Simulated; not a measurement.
Born–Oppenheimer molecular dynamics of C2F (3 atoms, charge -1, multiplicity 1). It starts from a relaxed structure.

The calculation used RKS PBE-D4/def2-SVP.

- ensemble: NVE (velocity Verlet)
- time step: 1 fs
- steps asked: 166
- starting velocities drawn for: 500 K
- seed: 56481

Frames 10 fs apart, positions in Å.

Velocities at 0.0 fs (Å/ps):

```
C 0.65 -6.20 -0.61
C -5.11 3.97 -1.82
F 2.82 1.41 1.54
```

```xyz
3
Properties=species:S:1:pos:R:3 time_fs=0.0 energy_less_start_eV=0.000 T=500
C 0.530 1.107 0.414
C 0.012 0.024 0.009
F -0.542 -1.132 -0.423
3
Properties=species:S:1:pos:R:3 time_fs=10.0 energy_less_start_eV=0.032 T=252
C 0.550 1.076 0.419
C -0.046 0.045 -0.015
F -0.518 -1.125 -0.411
3
Properties=species:S:1:pos:R:3 time_fs=20.0 energy_less_start_eV=0.046 T=147
C 0.573 1.075 0.429
C -0.073 0.088 -0.021
F -0.515 -1.152 -0.414
3
Properties=species:S:1:pos:R:3 time_fs=30.0 energy_less_start_eV=0.057 T=64
C 0.582 1.087 0.436
C -0.080 0.085 -0.025
F -0.517 -1.157 -0.415
3
Properties=species:S:1:pos:R:3 time_fs=40.0 energy_less_start_eV=0.024 T=315
C 0.553 1.074 0.420
C -0.049 0.058 -0.014
F -0.518 -1.132 -0.412
3
Properties=species:S:1:pos:R:3 time_fs=50.0 energy_less_start_eV=0.006 T=453
C 0.529 1.095 0.411
C 0.004 0.025 0.005
F -0.536 -1.125 -0.419
3
Properties=species:S:1:pos:R:3 time_fs=60.0 energy_less_start_eV=0.031 T=264
C 0.514 1.140 0.411
C 0.060 0.000 0.028
F -0.562 -1.137 -0.434
3
Properties=species:S:1:pos:R:3 time_fs=70.0 energy_less_start_eV=0.041 T=186
C 0.489 1.132 0.398
C 0.096 -0.015 0.043
F -0.569 -1.123 -0.435
3
Properties=species:S:1:pos:R:3 time_fs=80.0 energy_less_start_eV=0.059 T=49
C 0.476 1.114 0.390
C 0.089 -0.041 0.036
F -0.556 -1.095 -0.425
3
Properties=species:S:1:pos:R:3 time_fs=90.0 energy_less_start_eV=0.021 T=335
C 0.492 1.120 0.398
C 0.076 -0.018 0.033
F -0.558 -1.113 -0.428
3
Properties=species:S:1:pos:R:3 time_fs=100.0 energy_less_start_eV=0.028 T=288
C 0.524 1.133 0.415
C 0.044 0.021 0.024
F -0.559 -1.146 -0.433
3
Properties=species:S:1:pos:R:3 time_fs=110.0 energy_less_start_eV=0.009 T=429
C 0.546 1.109 0.422
C -0.013 0.036 -0.001
F -0.536 -1.140 -0.422
```

Of the whole run (166 fs, mean temperature of the second half 273 K): The conserved energy stayed within 0.14 meV per atom of its start (net change 0.012 meV per atom), so the integration is sound. The temperature averaged 0.55 of the 500 K drawn at the start: a run that starts near a minimum puts about half its kinetic energy into the potential. A run of 0.17 ps of so small a system gives no equilibrium averages. Limits of this set-up: an anion without diffuse functions, the dipole of an ion depends on the origin.

The run took 57 s on 1 thread of Intel(R) Xeon(R) Platinum 8375C CPU @ 2.90GHz (Ice Lake), on a shared host, peak memory 0.1 GiB.
